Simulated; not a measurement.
# Molecular dynamics of C2HClFN

Input file:

```yaml
crystal:
  periodic: [false, false, false]
  atoms:
    - { symbol: F, position_ang: [0.120231, 0.169822, 2.081797] }
    - { symbol: C, position_ang: [-0.106434, 0.26781, 0.785542] }
    - { symbol: C, position_ang: [-0.649018, 0.072838, -0.416317] }
    - { symbol: Cl, position_ang: [-1.739369, -0.853734, -1.394317] }
    - { symbol: "N", position_ang: [0.744264, 0.522763, -0.476389] }
    - { symbol: H, position_ang: [1.34108, -0.348354, -0.625865] }
magnetization:
  spin_polarized: true
basis:
  gaussian: { orbitals: STO-3G }
hamiltonian:
  xc: cam_b3lyp
md:
  timestep: 2.5
  n_steps: 40
  ensemble: nve
  temperature: 1500.0
  initial_velocities: maxwell_boltzmann
  seed: 289998
```

Run as:

```bash
$ dft run input.yaml --threads 1 --pin off --max-ram 2048MiB --backend cpu --events-out ev --progress --plain --runs-dir out
```

It goes on from the last frame of an earlier run, with new velocities.

Output, in part (step lines, the closing report, with atoms numbered from 0):

```
md step     0: t =     0.00 fs  T =  1500.0 K  F+E_penalty+E_count = -18590.21940964 eV  E_kin = 0.775560 eV  conserved = -18589.44384965 eV  (40 SCF iters)
md step     1: t =     2.50 fs  T =  1074.2 K  F+E_penalty+E_count = -18589.98033874 eV  E_kin = 0.555386 eV  conserved = -18589.42495259 eV  (31 SCF iters)
md step     2: t =     5.00 fs  T =   817.0 K  F+E_penalty+E_count = -18589.84039922 eV  E_kin = 0.422419 eV  conserved = -18589.41798006 eV  (32 SCF iters)
md step     3: t =     7.50 fs  T =   838.1 K  F+E_penalty+E_count = -18589.86337301 eV  E_kin = 0.433348 eV  conserved = -18589.43002452 eV  (32 SCF iters)
md step     4: t =    10.00 fs  T =   997.3 K  F+E_penalty+E_count = -18589.97096350 eV  E_kin = 0.515662 eV  conserved = -18589.45530121 eV  (32 SCF iters)
md step     5: t =    12.50 fs  T =   999.6 K  F+E_penalty+E_count = -18589.95020991 eV  E_kin = 0.516820 eV  conserved = -18589.43338963 eV  (32 SCF iters)
md step     6: t =    15.00 fs  T =   950.8 K  F+E_penalty+E_count = -18589.94100217 eV  E_kin = 0.491618 eV  conserved = -18589.44938449 eV  (34 SCF iters)
md step     7: t =    17.50 fs  T =   719.8 K  F+E_penalty+E_count = -18589.78008962 eV  E_kin = 0.372173 eV  conserved = -18589.40791682 eV  (35 SCF iters)
md step     8: t =    20.00 fs  T =   551.0 K  F+E_penalty+E_count = -18589.72350611 eV  E_kin = 0.284890 eV  conserved = -18589.43861624 eV  (35 SCF iters)
md step     9: t =    22.50 fs  T =   552.2 K  F+E_penalty+E_count = -18589.70933218 eV  E_kin = 0.285494 eV  conserved = -18589.42383787 eV  (32 SCF iters)
md step    10: t =    25.00 fs  T =   847.4 K  F+E_penalty+E_count = -18589.87900946 eV  E_kin = 0.438150 eV  conserved = -18589.44085940 eV  (34 SCF iters)
md step    11: t =    27.50 fs  T =  1150.1 K  F+E_penalty+E_count = -18590.06292081 eV  E_kin = 0.594640 eV  conserved = -18589.46828090 eV  (32 SCF iters)
md step    12: t =    30.00 fs  T =  1099.5 K  F+E_penalty+E_count = -18590.00775611 eV  E_kin = 0.568479 eV  conserved = -18589.43927701 eV  (33 SCF iters)
md step    13: t =    32.50 fs  T =  1064.4 K  F+E_penalty+E_count = -18589.99466752 eV  E_kin = 0.550314 eV  conserved = -18589.44435311 eV  (32 SCF iters)
md step    14: t =    35.00 fs  T =  1114.4 K  F+E_penalty+E_count = -18589.98528016 eV  E_kin = 0.576185 eV  conserved = -18589.40909481 eV  (31 SCF iters)
md step    15: t =    37.50 fs  T =  1398.2 K  F+E_penalty+E_count = -18590.19806678 eV  E_kin = 0.722949 eV  conserved = -18589.47511788 eV  (32 SCF iters)
md step    16: t =    40.00 fs  T =  1370.1 K  F+E_penalty+E_count = -18590.15254893 eV  E_kin = 0.708381 eV  conserved = -18589.44416842 eV  (31 SCF iters)
md step    17: t =    42.50 fs  T =  1367.4 K  F+E_penalty+E_count = -18590.17555503 eV  E_kin = 0.706988 eV  conserved = -18589.46856685 eV  (31 SCF iters)
md step    18: t =    45.00 fs  T =  1183.5 K  F+E_penalty+E_count = -18590.05180652 eV  E_kin = 0.611926 eV  conserved = -18589.43988040 eV  (32 SCF iters)
md step    19: t =    47.50 fs  T =  1015.7 K  F+E_penalty+E_count = -18589.95435329 eV  E_kin = 0.525180 eV  conserved = -18589.42917358 eV  (32 SCF iters)
md step    20: t =    50.00 fs  T =  1123.5 K  F+E_penalty+E_count = -18590.02192563 eV  E_kin = 0.580882 eV  conserved = -18589.44104401 eV  (31 SCF iters)
md step    21: t =    52.50 fs  T =  1345.9 K  F+E_penalty+E_count = -18590.12326906 eV  E_kin = 0.695885 eV  conserved = -18589.42738416 eV  (32 SCF iters)
md step    22: t =    55.00 fs  T =  1433.9 K  F+E_penalty+E_count = -18590.20460989 eV  E_kin = 0.741380 eV  conserved = -18589.46323018 eV  (32 SCF iters)
md step    23: t =    57.50 fs  T =  1359.4 K  F+E_penalty+E_count = -18590.14436275 eV  E_kin = 0.702884 eV  conserved = -18589.44147916 eV  (31 SCF iters)
md step    24: t =    60.00 fs  T =  1288.7 K  F+E_penalty+E_count = -18590.14821134 eV  E_kin = 0.666313 eV  conserved = -18589.48189882 eV  (39 SCF iters)
md step    25: t =    62.50 fs  T =   935.0 K  F+E_penalty+E_count = -18589.91156174 eV  E_kin = 0.483445 eV  conserved = -18589.42811626 eV  (33 SCF iters)
md step    26: t =    65.00 fs  T =   878.5 K  F+E_penalty+E_count = -18589.86515954 eV  E_kin = 0.454207 eV  conserved = -18589.41095214 eV  (34 SCF iters)
md step    27: t =    67.50 fs  T =  1162.6 K  F+E_penalty+E_count = -18590.04468139 eV  E_kin = 0.601135 eV  conserved = -18589.44354622 eV  (33 SCF iters)
md step    28: t =    70.00 fs  T =  1260.4 K  F+E_penalty+E_count = -18590.07690247 eV  E_kin = 0.651690 eV  conserved = -18589.42521296 eV  (31 SCF iters)
md step    29: t =    72.50 fs  T =   985.9 K  F+E_penalty+E_count = -18589.94824405 eV  E_kin = 0.509769 eV  conserved = -18589.43847505 eV  (32 SCF iters)
md step    30: t =    75.00 fs  T =   745.5 K  F+E_penalty+E_count = -18589.81682803 eV  E_kin = 0.385437 eV  conserved = -18589.43139054 eV  (32 SCF iters)
md step    31: t =    77.50 fs  T =   652.8 K  F+E_penalty+E_count = -18589.75983152 eV  E_kin = 0.337519 eV  conserved = -18589.42231205 eV  (32 SCF iters)
md step    32: t =    80.00 fs  T =  1082.7 K  F+E_penalty+E_count = -18590.02103619 eV  E_kin = 0.559796 eV  conserved = -18589.46123998 eV  (31 SCF iters)
md step    33: t =    82.50 fs  T =  1438.2 K  F+E_penalty+E_count = -18590.20939310 eV  E_kin = 0.743584 eV  conserved = -18589.46580923 eV  (32 SCF iters)
md step    34: t =    85.00 fs  T =  1331.2 K  F+E_penalty+E_count = -18590.15255971 eV  E_kin = 0.688304 eV  conserved = -18589.46425616 eV  (32 SCF iters)
md step    35: t =    87.50 fs  T =   873.8 K  F+E_penalty+E_count = -18589.87372175 eV  E_kin = 0.451808 eV  conserved = -18589.42191413 eV  (32 SCF iters)
md step    36: t =    90.00 fs  T =   545.5 K  F+E_penalty+E_count = -18589.72941431 eV  E_kin = 0.282056 eV  conserved = -18589.44735785 eV  (50 SCF iters)
md step    37: t =    92.50 fs  T =   579.9 K  F+E_penalty+E_count = -18589.73769260 eV  E_kin = 0.299838 eV  conserved = -18589.43785491 eV  (149 SCF iters)
md step    38: t =    95.00 fs  T =   952.8 K  F+E_penalty+E_count = -18589.95132681 eV  E_kin = 0.492612 eV  conserved = -18589.45871454 eV  (90 SCF iters)
md step    39: t =    97.50 fs  T =  1139.0 K  F+E_penalty+E_count = -18590.07453393 eV  E_kin = 0.588898 eV  conserved = -18589.48563558 eV  (44 SCF iters)
md step    40: t =   100.00 fs  T =   718.7 K  F+E_penalty+E_count = -18589.82243504 eV  E_kin = 0.371600 eV  conserved = -18589.45083460 eV  (40 SCF iters)
Total energy: -18589.82250457 eV, -683.1633764087 hartree
Atom 0 at    -0.100351     0.281523     1.995000 Å, force    -0.260931    -0.311936    -0.911032 eV/Å
Atom 1 at    -0.031618     0.054401     0.673098 Å, force     2.898355     0.747804     2.296045 eV/Å
Atom 2 at    -0.237421    -0.502373    -0.487531 Å, force    -2.425721     0.796643    -1.086823 eV/Å
Atom 3 at    -1.822568    -0.748117    -1.293172 Å, force     0.349810    -0.429079    -0.505609 eV/Å
Atom 4 at     0.811334     0.747913    -0.448577 Å, force     0.419956    -2.281174    -1.302745 eV/Å
Atom 5 at     1.696583     0.100216    -0.745144 Å, force    -0.981469     1.477742     1.510163 eV/Å
Dipole moment:     0.299636    -0.128709     0.359427 e Å
```

The run went to its last step. The conserved energy wandered by up to 7.0 meV per atom (net -1.2 meV per atom), which is poor conservation. A step of 2.5 fs is long for free X–H stretches (periods near 10 fs) and can bias their spread and the temperature. A run of 0.1 ps of so small a system gives no equilibrium averages. Limits of this set-up: minimal basis.

The same pairs are bonded in the first frame and the last. Pairs count as bonded within 1.25 times the sum of covalent radii (0.12 Å more for H–H).

Last frame:

```xyz
6
Properties=species:S:1:pos:R:3
F -0.100 0.281 1.995
C -0.032 0.054 0.673
C -0.237 -0.502 -0.487
Cl -1.823 -0.748 -1.293
N 0.811 0.748 -0.449
H 1.697 0.100 -0.745
```

Time of the run: 81 s on 1 thread of Arm Neoverse V2, on a shared host, peak memory 0.12 GiB.
